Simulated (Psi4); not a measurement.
Pair of molecules, SMILES O with SMILES FCl, pulled apart as rigid monomers along the line of their centres of mass from the B3LYP-D3(BJ)/def2-TZVP minimum (SMILES order as in the coordinates).
Starting geometry (charge 0, multiplicity 1):
```xyz
5

O     -0.329     0.464     0.027
H     -0.715    -0.333    -0.355
H      0.547     0.550    -0.368
F      0.388    -0.502     3.966
Cl     0.085    -0.093     2.376
```

All values below come from SAPT0/jun-cc-pV(D+d)Z in Psi4.

```json
[
 {"O1···Cl5 (Å)": "2.20", "electrostatics (kcal/mol)": "-26.70", "exchange (kcal/mol)": "42.22", "induction (kcal/mol)": "-13.22", "dispersion (kcal/mol)": "-4.23", "total": "-1.92"},
 {"O1···Cl5 (Å)": "2.45", "electrostatics (kcal/mol)": "-14.38", "exchange (kcal/mol)": "17.57", "induction (kcal/mol)": "-5.77", "dispersion (kcal/mol)": "-2.40", "total": "-4.98"},
 {"O1···Cl5 (Å)": "2.82", "electrostatics (kcal/mol)": "-6.58", "exchange (kcal/mol)": "?", "induction (kcal/mol)": "?", "dispersion (kcal/mol)": "-1.09", "total": "-4.82"},
 {"O1···Cl5 (Å)": "3.43", "electrostatics (kcal/mol)": "-2.52", "exchange (kcal/mol)": "0.47", "induction (kcal/mol)": "-0.28", "dispersion (kcal/mol)": "-0.33", "total": "-2.66"},
 {"O1···Cl5 (Å)": "4.41", "electrostatics (kcal/mol)": "-0.93", "exchange (kcal/mol)": "0.01", "induction (kcal/mol)": "-0.03", "dispersion (kcal/mol)": "-0.07", "total": "-1.02"}
]
```

**Question.** Complete the blanks.

**Answer.** 
- 2.82, induction (kcal/mol): -1.76
- 2.82, exchange (kcal/mol): 4.61
